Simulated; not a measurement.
`CCOC` + acetic acid → `COC(C)=O` + ethanol  (substitution at a C–O bond)

Gas-phase electronic energies from the program, PBE0-D4/def2-TZVP geometries. CCSD(T)/CBS adds triple-zeta CCSD(T) − MP2 to the extrapolated MP2 energy (def2 sets, frozen cores). DFT in def2-TZVPP. B3LYP here is the variant with VWN-RPA as its local correlation; programs differ in this. One conformer a species, not always the lowest.

`CCOC`:

Cartesian coordinates in Å:
```
C 1.229 -1.305 -0.103
C 0.400 -0.131 0.350
O -0.592 0.125 -0.611
C -1.408 1.206 -0.262
H 1.704 -1.091 -1.062
H 0.604 -2.193 -0.222
H 2.009 -1.525 0.629
H 1.032 0.761 0.484
H -0.069 -0.342 1.325
H -2.145 1.336 -1.055
H -1.935 1.025 0.686
H -0.828 2.134 -0.160
```

`CC(=O)O`:

Cartesian coordinates in Å:
```
C 0.237 -0.454 -0.812
C 0.064 0.077 0.575
O 0.651 -0.299 1.552
O -0.856 1.059 0.619
H -0.715 -0.839 -1.182
H 0.542 0.353 -1.481
H 0.985 -1.242 -0.811
H -0.908 1.345 1.541
```

`COC(C)=O`:

Z-matrix (Å, degrees):
```
C
O 1 1.423
H 1 1.088 2 105.9
H 1 1.091 2 110.7 3 119.7
H 1 1.091 2 110.7 3 -119.7
C 2 1.341 1 115.2 3 180.0
O 6 1.201 2 123.3 1 -0.0
C 6 1.498 2 111.1 1 180.0
H 8 1.087 6 109.5 2 179.6
H 8 1.092 6 109.9 2 -59.4
H 8 1.092 6 109.9 2 58.5
```

`CCO`:

Z-matrix (Å, degrees):
```
C
C 1 1.513
H 1 1.092 2 110.6
H 1 1.093 2 110.8 3 120.4
H 1 1.095 2 111.1 3 -120.1
O 2 1.413 1 112.9 3 56.8
H 2 1.099 1 110.2 3 -178.8
H 2 1.093 1 110.3 3 -60.9
H 6 0.961 2 108.2 1 58.8
```

(1) Is it downhill or uphill in electronic energy at CCSD(T)/CBS, and by how much? (Estimate.)

(2) What do these levels give: PBE0-D4, r2SCAN0-D4, PBE-QIDH, B3LYP, CAM-B3LYP, HF/def2-QZVPP? (Estimate.)

Largest T1 diagnostic among the species: 0.015.

Answers

(1) The calculation gave: Uphill: ΔE = +4.1 kJ/mol.

(2) The program gave: PBE0-D4 7.1, r2SCAN0-D4 6.6, PBE-QIDH 6.5, B3LYP 6.6, CAM-B3LYP 6.6, HF/def2-QZVPP 6.3 kJ/mol.

Leaving LDA and LC-ωPBE aside and taking each functional with its dispersion term where it has one, the values, not all of them listed here, spread over 2.4 kJ/mol, from B2PLYP to B97M-V. At CCSD(T), def2-SVP lies +5.2 kJ/mol from the extrapolated value and def2-TZVPP +0.8 kJ/mol.

Wall-clock times of runs on species here (8 to 12 atoms): PBE0-D4/def2-TZVPP single point (4 runs), 1.1 to 4.3 s each; CCSD(T)/def2-SVP single point (4 runs), 1.3 to 9.5 s each; B97M-V/def2-TZVPP single point (4 runs), 3.1 to 16 s each; MP2/def2-QZVPP single point (4 runs), 8.5 to 48 s each; CCSD(T)/def2-TZVPP single point (4 runs), 15 s to 2.8 min each; PBE0-D4/def2-TZVP vibrational analysis (4 runs), 43 s to 5.2 min each. They ran on 2 to 4 threads of Arm Neoverse V1 (where recorded). Some hosts were shared, so the times are rough. The program was a development build.
